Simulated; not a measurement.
## Litharge PbO

Level of theory: PBE-D4 (plane waves, PAW). In the relaxed structure an interatomic distance lies near a switch of the D4 dispersion term, which can move the cell.

Numerical settings: plane-wave cutoff 500 eV, 8×8×6 k mesh (along the axes of the cell as run), gaussian smearing 0.02 eV, scalar-relativistic PAW data made under PBE.

Cell (relaxed at this level):

Space group P4/nmm, origin choice 1 (No. 129); a = b = 4.0365 Å, c = 4.9552 Å, α = β = γ = 90.00°

| atom | site | symmetry | x | y | z |
|---|---|---|---|---|---|
| Pb | 2c | 4mm | 0.0000 | 0.5000 | 0.2393 |
| O | 2a | -4m2 | 0.0000 | 0.0000 | 0.0000 |

| Item | Value |
|---|---|
| band gap | 1.24 eV (on the SCF k mesh) |

Spin–orbit coupling is not included; with these elements it can move the gap by several tenths of an eV or more.
